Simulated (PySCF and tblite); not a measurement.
Computed ¹H and ¹³C shifts (ppm) of 4 molecules with 6 carbons each, averaged over conformers at 298.15 K: GIAO WP04/pcSseg-1 (IEF-PCM, chloroform) on PBE0-D3(BJ)/def2-SVP geometries, unscaled, against TMS (¹H), TMS (¹³C) at the same level; H on other atoms than carbon is left out (PySCF, tblite).

P. ¹H: 6.97 (2H), 6.49 (1H), 6.41 (2H) ¹³C: 154.1 (1C), 135.2 (2C), 121.9 (1C), 118.1 (2C)
Q. ¹H: 5.99 (1H), 2.20 (3H), 2.17 (3H), 2.03 (3H) ¹³C: 203.4 (1C), 172.9 (1C), 128.1 (1C), 34.5 (1C), 31.5 (1C), 26.3 (1C)
R. ¹H: 8.09 (1H), 8.09 (1H), 7.11 (1H), 7.04 (1H), 3.77 (3H) ¹³C: 162.2 (1C), 147.6 (1C), 142.2 (1C), 130.3 (1C), 126.5 (1C), 57.0 (1C)
S. ¹H: 3.40 (1H), 3.09 (3H), 1.70 (2H), 1.51 (2H), 1.34 (2H), 1.28 (2H) ¹³C: 86.4 (1C), 58.2 (1C), 35.7 (2C), 29.6 (2C)

The molecules:
1. aniline, C₆H₇N, SMILES Nc1ccccc1
2. C₆H₇NO, SMILES COc1cccnc1
3. C6H10O, SMILES CC(=O)C=C(C)C
4. C₆H₁₂O, SMILES COC1CCCC1

Question: Which spectrum belongs to which molecule?

Answer: P is 1; Q is 3; R is 2; S is 4.

Assigned:
1. [NH2:1][c:2]1[cH:3][cH:4][cH:5][cH:6][cH:7]1: ¹³C: 154.1 (C2), 135.2 (C4/C6), 121.9 (C5), 118.1 (C3/C7) ppm.
2. [CH3:1][O:2][c:3]1[cH:4][cH:5][cH:6][n:7][cH:8]1: ¹³C: 162.2 (C3), 147.6 (C6), 142.2 (C8), 130.3 (C5), 126.5 (C4), 57.0 (C1) ppm.
3. [CH3:1][C:2](=[O:3])[CH:4]=[C:5]([CH3:6])[CH3:7]: ¹³C: 203.4 (C2), 172.9 (C5), 128.1 (C4), 34.5 (C1), 31.5 (C6), 26.3 (C7) ppm.
4. [CH3:1][O:2][CH:3]1[CH2:4][CH2:5][CH2:6][CH2:7]1: ¹³C: 86.4 (C3), 58.2 (C1), 35.7 (C4/C7), 29.6 (C5/C6) ppm.

Unscaled shifts at such levels can be off by 15 ppm or more for ¹³C and 0.8 ppm for ¹H.

Cost: 4 timed runs behind this (inputs of 14 to 19 atoms) needed 79 s to 3.7 min of wall time each, on one thread of Arm Neoverse V1 or Intel Xeon at 2.6 GHz. The hosts were shared with other jobs.
